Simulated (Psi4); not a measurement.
# CH3N (SMILES C[N]): UMS0/6-311G(d,p) (density fitting)

Aim: the energy change on altering one bond length of CH3N at UMS0/6-311G** (density fitting), from 2 runs. 

Program for the calculation: Psi4 1.11.

6 further runs of the same task are left out: 1 that didn't finish, 5 set aside as unsound or not needed.

### 1 The structure to begin with

The species is CH3N (5 atoms), meant as a triplet with charge 0. SMILES: `C[N]`. The coordinates come from a GFN2-xTB relaxation.

Bond lengths: C1–N2 1.350 Å, C1–H3 1.105 Å, C1–H4 1.105 Å, C1–H5 1.105 Å. Angles: N2–C1–H3 111.3°, N2–C1–H4 111.3°, N2–C1–H5 111.3°, H3–C1–H4 107.5°, H3–C1–H5 107.5°, H4–C1–H5 107.5°.

### 2 The charge distribution at UMS0/6-311G(d,p) (density fitting)

File run.py:

```python
import psi4

psi4.set_memory('1600 MB')
psi4.set_num_threads(1)
psi4.core.set_output_file('output.dat', False)

m = psi4.geometry("""
0 3
C     -0.026140    -0.009290    -0.007100
N      1.205850     0.428790     0.326800
H     -0.811210     0.665380     0.379200
H     -0.148300    -0.068860    -1.103600
H     -0.220190    -1.016020     0.404710
no_reorient
no_com
""")

psi4.set_options(dict(reference='uks'))

e, wfn = psi4.energy("ms0/6-311G**", molecule=m, return_wfn=True)
psi4.oeprop(wfn, "MULTIPOLE(3)", "LOWDIN_CHARGES")
print(f'ms0/6-311G** energy: {e:.10f} Eh')
```

Started as:

```sh
$ python run.py
```

output.dat:

```text
[...]
  Running in c1 symmetry.
[...]
  Nuclear repulsion =   31.450834377081978
[...]
  Multiplicity = 3
[...]
  Nalpha       = 9
  Nbeta        = 7
[...]
    Number of basis functions: 54
[...]
   @DF-UKS iter   1:   -94.46489287659058   -3.91016e-01   1.06396e-02 ADIIS/DIIS
[...]
   @DF-UKS iter   8:   -94.62624109883882   -5.56198e-08   8.74596e-07 DIIS
[...]
   @S^2 Observed:                2.009542902E+00
[...]
    Orbital Energies [Eh]
    ---------------------
    Alpha Occupied:
       1A    -14.175811     2A    -10.055159     3A     -0.874356
       4A     -0.606934     5A     -0.437436     6A     -0.437422
       7A     -0.339486     8A     -0.239648     9A     -0.239636
    Alpha Virtual:
      10A      0.042592    11A      0.099436    12A      0.099465
      13A      0.167756    14A      0.294279    15A      0.294330
      16A      0.460902    17A      0.483321    18A      0.544323
      19A      0.544331    20A      0.626919    21A      0.626942
      22A      0.631362    23A      0.712403    24A      1.000361
      25A      1.000390    26A      1.080012    27A      1.384634
[...]
  @DF-UKS Final Energy:   -94.62624109883882
   => Energetics <=
    Nuclear Repulsion Energy =             31.4508343770819785
    One-Electron Energy =                -189.1167805141815847
    Two-Electron Energy =                  76.5283645630458125
    DFT Exchange-Correlation Energy =     -13.4886595247850245
    Empirical Dispersion Energy =           0.0000000000000000
    VV10 Nonlocal Energy =                  0.0000000000000000
    Total Energy =                        -94.6262410988388183
[...]
 Multipole Moments:
 ------------------------------------------------------------------------------------
     Multipole            Electronic (a.u.)      Nuclear  (a.u.)        Total (a.u.)
 ------------------------------------------------------------------------------------
 L = 1.  Multiply by 2.5417464519 to convert [e a0] to [Debye]
 Dipole X            :        -14.2147153           13.4253892           -0.7893261
 Dipole Y            :         -5.0546491            4.7739962           -0.2806529
 Dipole Z            :         -3.8521592            3.6383086           -0.2138506
 Magnitude           :                                                    0.8646004
 L = 2.  Multiply by 1.3450342976 to convert [e a0^2] to [Debye ang]
 Quadrupole XX       :        -50.9545516           38.9644510          -11.9901007
 Quadrupole XY       :        -12.8702762           11.8381459           -1.0321304
[...]
```

On the terminal:

```text
ms0/6-311G** energy: -94.6262410988 Eh
```

Wall time 10 s (1 thread of Intel Xeon Platinum 8259CL at 2.50GHz (Skylake/Cascade Lake), shared host); peak memory 0.61 GiB.

Atomic charges (e):

```csv
atom,Löwdin
C1,-0.067
N2,+0.019
H3,+0.016
H4,+0.016
H5,+0.016
```

### 3 The distorted shape, same level

File job.inp:

```
memory 1600 MB

molecule {
  0 3
  C
  N 1 1.349519
  H 1 2.2097 2 111.34245
  H 1 1.104891 2 111.34472 3 120.00302
  H 1 1.104875 4 107.5385 2 -122.22517
  no_reorient
  no_com
}

set reference uks

e, wfn = energy("ms0/6-311G**", return_wfn=True)
oeprop(wfn, "MULTIPOLE(3)", "LOWDIN_CHARGES", title="MS0")
```

Started as:

```sh
$ psi4 -n 1 job.inp job.out
```

job.out:

```text
[...]
  Running in c1 symmetry.
[...]
  Nuclear repulsion =   29.224902391351176
[...]
  Multiplicity = 3
[...]
  Nalpha       = 9
  Nbeta        = 7
[...]
    Number of basis functions: 54
[...]
   @DF-UKS iter   1:   -94.22805991047377   -3.53492e-01   1.18450e-02 DIIS/ADIIS
[...]
   @DF-UKS iter  12:   -94.52729775395765   -5.20404e-09   2.61582e-07 DIIS
[...]
   @S^2 Observed:                2.111556946E+00
[...]
    Orbital Energies [Eh]
    ---------------------
    Alpha Occupied:
       1A    -14.201830     2A    -10.084812     3A     -0.870657
       4A     -0.584163     5A     -0.444113     6A     -0.362702
       7A     -0.337373     8A     -0.272253     9A     -0.250124
    Alpha Virtual:
      10A     -0.084700    11A      0.056344    12A      0.098776
      13A      0.178079    14A      0.230716    15A      0.305895
      16A      0.378541    17A      0.465856    18A      0.482116
      19A      0.539012    20A      0.619710    21A      0.622733
      22A      0.640237    23A      0.654434    24A      0.972582
      25A      1.031218    26A      1.091754    27A      1.184216
[...]
  @DF-UKS Final Energy:   -94.52729775395765
   => Energetics <=
    Nuclear Repulsion Energy =             29.2249023913511756
    One-Electron Energy =                -184.5618458359387262
    Two-Electron Energy =                  74.1187064817369077
    DFT Exchange-Correlation Energy =     -13.3090607911070116
    Empirical Dispersion Energy =           0.0000000000000000
    VV10 Nonlocal Energy =                  0.0000000000000000
    Total Energy =                        -94.5272977539576544
[...]
 Multipole Moments:
 ------------------------------------------------------------------------------------
     Multipole            Electronic (a.u.)      Nuclear  (a.u.)        Total (a.u.)
 ------------------------------------------------------------------------------------
 L = 1.  Multiply by 2.5417464519 to convert [e a0] to [Debye]
 Dipole X            :          0.0000603           -0.0000732           -0.0000129
 Dipole Y            :         -1.1413718            0.8643445           -0.2770273
 Dipole Z            :          2.4378112           -3.1839634           -0.7461522
 Magnitude           :                                                    0.7959191
 L = 2.  Multiply by 1.3450342976 to convert [e a0^2] to [Debye ang]
 Quadrupole XX       :        -15.1291421            5.6731373           -9.4560048
 Quadrupole XY       :          0.0001486           -0.0001827           -0.0000341
[...]
```

Run time: 17 s. Hardware: 1 thread of Intel Xeon Platinum 8259CL at 2.50GHz (Skylake/Cascade Lake), shared host; peak memory 0.6 GiB.

Atomic charges (e):

```csv
atom,Löwdin
C1,-0.066
N2,+0.028
H3,+0.014
H4,+0.012
H5,+0.012
```

### 4 Results

At UMS0/6-311G** (density fitting):

```
                                                         quantity         value
                                        first shape: total energy  -94.62624 Eh
                                       first shape: dipole moment        2.20 D
                  first shape: HOMO energy (highest over α and β)      -6.52 eV
                   first shape: LUMO energy (lowest over α and β)      -2.56 eV
                                                first shape: ⟨S²⟩         2.010
                                    distorted shape: total energy  -94.52730 Eh
                                   distorted shape: dipole moment        2.02 D
              distorted shape: HOMO energy (highest over α and β)      -6.81 eV
               distorted shape: LUMO energy (lowest over α and β)      -3.06 eV
                                            distorted shape: ⟨S²⟩         2.112
energy change with the C1–H3 bond stretched from 1.105 to 2.210 Å      2.692 eV
```

In words: With the C1–H3 bond stretched from 1.105 to 2.210 Å the energy rises by 2.69 eV (62 kcal/mol). The first shape isn't relaxed at this level, so the change isn't measured from a minimum. ⟨S²⟩ (distorted shape) is 2.11 where a pure triplet has 2.00: the reference is spin-contaminated.
